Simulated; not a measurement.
# C3H6O2: geometry at several levels, part 2 of 2

The task, for C3H6O2: geometry at several levels.

Gaussian bases. Earlier steps stand in the parts before.

### 5 Relaxation, LDA/def2-SVP

input.yaml reads:

```yaml
crystal:
  periodic: [false, false, false]
  atoms:
    - { symbol: C, position_ang: [-2.2799875, -0.16986551, -0.18086819] }
    - { symbol: C, position_ang: [-0.90192887, 0.23333303, 0.30005688] }
    - { symbol: O, position_ang: [0.07544172, -0.43282322, -0.53575406] }
    - { symbol: C, position_ang: [1.36527836, -0.18203085, -0.24177979] }
    - { symbol: O, position_ang: [1.76460906, 0.53929603, 0.64490626] }
    - { symbol: H, position_ang: [-2.42321112, -1.2662147, -0.1072787] }
    - { symbol: H, position_ang: [-3.05609371, 0.32272261, 0.43784607] }
    - { symbol: H, position_ang: [-2.43751431, 0.12920677, -1.2361608] }
    - { symbol: H, position_ang: [-0.72273374, -0.05518006, 1.3577165] }
    - { symbol: H, position_ang: [-0.73692362, 1.33005596, 0.2371011] }
    - { symbol: H, position_ang: [2.01165372, -0.75414006, -0.95666526] }
basis:
  gaussian: { orbitals: def2-SVP }
hamiltonian:
  xc: lda
relax:
  f_tol: 0.002
  max_steps: 150
```

Command:

```console
$ dft run input.yaml --threads 4 --pin off --max-ram 10240MiB --backend cpu --events-out ev --progress --plain --runs-dir out
```

The program printed, cut to the lines that bear on the results:

```text
Warning: RAYON_NUM_THREADS=4 ignored (pool sized by the plan → 4); use --threads N
[...]
Functional definition: SPW92
[...]
1108 factors; their error is unknown
[...]
mean field -7238.37743034 eV, -266.0054642165 hartree, gradient 2.8e-5 eV, S^2 0.000000; 0 other end points of the search recorded, 0 dependent functions left out
[...]
reference -7238.37745834 eV, -266.0054652456 hartree; 20, 20 occupied and 80, 80 virtual orbitals, 1108 factors
relax step   1: F+E_penalty+E_count = -7238.37743034 eV  Δ(F+E_penalty+E_count) = +0.000e0 eV  max|allowed force component| = 5.856e-1 eV/Å  Δτ_max = 0.0000 Å  (28 SCF iters, accepted)
[...]
relax step   6: F+E_penalty+E_count = -7238.40625031 eV  Δ(F+E_penalty+E_count) = -2.046e-5 eV  max|allowed force component| = 4.719e-3 eV/Å  Δτ_max = 0.0016 Å  (23 SCF iters, accepted)
[...]
Atom 1 at    -0.892811     0.223518     0.287980 Å, force     0.000089     0.000789     0.001007 eV/Å
Atom 2 at     0.063200    -0.434477    -0.536735 Å, force    -0.000395    -0.001124    -0.001277 eV/Å
Atom 3 at     1.333219    -0.181620    -0.240742 Å, force     0.000275     0.000027    -0.000513 eV/Å
Atom 4 at     1.705213     0.541073     0.646746 Å, force    -0.000222    -0.000129     0.000116 eV/Å
Atom 5 at    -2.408027    -1.264879    -0.104960 Å, force    -0.000381     0.000440     0.000315 eV/Å
Atom 6 at    -3.036151     0.327500     0.444188 Å, force     0.000112     0.000624     0.000485 eV/Å
Atom 7 at    -2.422593     0.132438    -1.234294 Å, force    -0.000352    -0.000055     0.000316 eV/Å
Atom 8 at    -0.704031    -0.058205     1.349891 Å, force    -0.000164     0.000050    -0.000047 eV/Å
Atom 9 at    -0.717721     1.323004     0.232017 Å, force    -0.000378    -0.000076     0.000260 eV/Å
Atom 10 at     1.999329    -0.747272    -0.947650 Å, force     0.000143     0.000519     0.000704 eV/Å
Dipole moment:    -0.365699    -0.123281    -0.147508 e Å
```

Wall time 7.2 s (4 threads of Arm Neoverse N1, shared host); peak memory 0.13 GiB.

Step by step:

```
step  energy from step 1 (eV)  largest force component (eV/Å)
   1                   0.0000                          0.5856
   2                  -0.0240                          0.3257
   3                  -0.0286                          0.0687
   4                  -0.0282                          0.1122
   5                  -0.0288                          0.0121
   6                  -0.0288                          0.0047
   7                  -0.0288                          0.0014
```

Step 1 is the start. Step 4 was tried and not accepted.

Before: Bond lengths: C1–C2 1.514 Å, C2–O3 1.448 Å, O3–C4 1.346 Å, C4–O5 1.211 Å, C1–H6 1.108 Å, C1–H7 1.108 Å, C1–H8 1.108 Å, C2–H9 1.111 Å, C2–H10 1.111 Å, C4–H11 1.121 Å. Angles (14 of 16 angles, heavy atoms first): C1–C2–O3 108.0°, C2–O3–C4 115.8°, O3–C4–O5 125.9°, C1–C2–H9 112.3°, C1–C2–H10 112.3°, O3–C2–H9 108.7°, O3–C2–H10 108.7°, C2–C1–H6 111.1°, C2–C1–H7 110.0°, C2–C1–H8 111.1°, O3–C4–H11 108.5°, O5–C4–H11 125.5°, H9–C2–H10 106.6°, H6–C1–H7 108.2°.

After: Bond lengths: C1–C2 1.497 Å, C2–O3 1.424 Å, O3–C4 1.328 Å, C4–O5 1.203 Å, C1–H6 1.110 Å, C1–H7 1.110 Å, C1–H8 1.110 Å, C2–H9 1.115 Å, C2–H10 1.115 Å, C4–H11 1.124 Å. Angles (14 of 16 angles, heavy atoms first): C1–C2–O3 108.3°, C2–O3–C4 115.1°, O3–C4–O5 125.0°, C1–C2–H9 112.6°, C1–C2–H10 112.6°, O3–C2–H9 108.7°, O3–C2–H10 108.7°, C2–C1–H6 111.0°, C2–C1–H7 110.4°, C2–C1–H8 111.0°, O3–C4–H11 109.3°, O5–C4–H11 125.6°, H9–C2–H10 105.7°, H6–C1–H7 108.2°.

### 6 Relaxation, PBE-D4/def2-SVP

input.yaml: that of step 5 with these lines changed.

```diff
@@ -17,3 +17,4 @@
 hamiltonian:
-  xc: lda
+  xc: pbe
+  dispersion: d4
 relax:
```

Command:

```console
$ dft run input.yaml --threads 4 --pin off --max-ram 10240MiB --backend cpu --events-out ev --progress --plain --runs-dir out
```

The program printed, cut to the lines that bear on the results:

```text
Warning: RAYON_NUM_THREADS=4 ignored (pool sized by the plan → 4); use --threads N
[...]
Functional definition: PBE
[...]
1108 factors; their error is unknown
[...]
mean field -7289.07690771 eV, -267.8686356445 hartree, gradient 6.6e-5 eV, S^2 0.000000; 0 other end points of the search recorded, 0 dependent functions left out
[...]
reference -7289.07693785 eV, -267.8686367523 hartree; 20, 20 occupied and 80, 80 virtual orbitals, 1108 factors
relax step   1: F+E_penalty+E_count = -7289.24354353 eV  Δ(F+E_penalty+E_count) = +0.000e0 eV  max|allowed force component| = 3.919e-3 eV/Å  Δτ_max = 0.0000 Å  (28 SCF iters, accepted)
[...]
relax step   2: F+E_penalty+E_count = -7289.24354462 eV  Δ(F+E_penalty+E_count) = -1.090e-6 eV  max|allowed force component| = 4.208e-3 eV/Å  Δτ_max = 0.0005 Å  (20 SCF iters, accepted)
[...]
Atom 1 at    -0.901909     0.233098     0.299798 Å, force    -0.000184     0.000112     0.000184 eV/Å
Atom 2 at     0.075507    -0.433077    -0.535919 Å, force    -0.001380    -0.000054     0.000156 eV/Å
Atom 3 at     1.365250    -0.182082    -0.241699 Å, force     0.001898     0.000063    -0.000843 eV/Å
Atom 4 at     1.764009     0.539370     0.645161 Å, force    -0.001278     0.000194     0.000565 eV/Å
Atom 5 at    -2.423266    -1.266116    -0.107116 Å, force    -0.000249    -0.000017    -0.000082 eV/Å
Atom 6 at    -3.056074     0.322964     0.438051 Å, force     0.000357     0.000022     0.000031 eV/Å
Atom 7 at    -2.437518     0.129259    -1.236072 Å, force    -0.000218    -0.000084    -0.000024 eV/Å
Atom 8 at    -0.722557    -0.055252     1.357480 Å, force     0.000197     0.000124     0.000133 eV/Å
Atom 9 at    -0.736705     1.329798     0.236862 Å, force     0.000249     0.000137     0.000152 eV/Å
Atom 10 at     2.011938    -0.753828    -0.956667 Å, force    -0.000254    -0.000269     0.000001 eV/Å
Dipole moment:    -0.377064    -0.115626    -0.138229 e Å
```

Run time: 5.2 s. Hardware: 4 threads of Arm Neoverse N1, shared host; peak memory 0.13 GiB.

Step by step:

```csv
step,E - E(step 1) (eV),largest force component (eV/Å)
1,0.0000,0.0039
2,0.0000,0.0042
3,0.0000,0.0019
```

Step 1 is the start.

Before: Bond lengths: C1–C2 1.514 Å, C2–O3 1.448 Å, O3–C4 1.346 Å, C4–O5 1.211 Å, C1–H6 1.108 Å, C1–H7 1.108 Å, C1–H8 1.108 Å, C2–H9 1.111 Å, C2–H10 1.111 Å, C4–H11 1.121 Å. Angles (14 of 16 angles, heavy atoms first): C1–C2–O3 108.0°, C2–O3–C4 115.8°, O3–C4–O5 125.9°, C1–C2–H9 112.3°, C1–C2–H10 112.3°, O3–C2–H9 108.7°, O3–C2–H10 108.7°, C2–C1–H6 111.1°, C2–C1–H7 110.0°, C2–C1–H8 111.1°, O3–C4–H11 108.5°, O5–C4–H11 125.5°, H9–C2–H10 106.6°, H6–C1–H7 108.2°.

After: Bond lengths: C1–C2 1.514 Å, C2–O3 1.448 Å, O3–C4 1.346 Å, C4–O5 1.211 Å, C1–H6 1.108 Å, C1–H7 1.108 Å, C1–H8 1.108 Å, C2–H9 1.111 Å, C2–H10 1.111 Å, C4–H11 1.121 Å. Angles (14 of 16 angles, heavy atoms first): C1–C2–O3 108.0°, C2–O3–C4 115.8°, O3–C4–O5 125.9°, C1–C2–H9 112.3°, C1–C2–H10 112.3°, O3–C2–H9 108.7°, O3–C2–H10 108.7°, C2–C1–H6 111.1°, C2–C1–H7 110.0°, C2–C1–H8 111.1°, O3–C4–H11 108.6°, O5–C4–H11 125.5°, H9–C2–H10 106.6°, H6–C1–H7 108.2°.

### 7 Geometries side by side

```tsv
level	C1–C2 (Å)	C2–O3 (Å)	O3–C4 (Å)	rotational constants (MHz)	dipole (D)	CPU time
HF/STO-3G	1.5404	1.4416	1.3867	17144, 2876.9, 2541.3	1.02	11 s
HF/6-31G*	1.5134	1.4272	1.3156	18729, 2913.4, 2601.8	2.18	32 s
LDA/def2-SVP	1.4969	1.4238	1.3283	17763, 2961.1, 2622.8	1.98	25 s
PBE-D4/def2-SVP	1.5141	1.4483	1.3465	17678, 2861.2, 2542.5	2.01	19 s
```

Constants are for the commonest isotopes at the equilibrium geometry; times are CPU times of the relaxations.

### 8 Summary of results

What follows sums up all 2 parts.

| quantity | value |
| --- | --- |
| C1–C2 at PBE-D4/def2-SVP | 1.514 Å |
| C2–O3 at PBE-D4/def2-SVP | 1.448 Å |
| O3–C4 at PBE-D4/def2-SVP | 1.346 Å |

**Reading.** The C–C distance spreads over 0.043 Å, from LDA/def2-SVP (shortest) to HF/STO-3G.
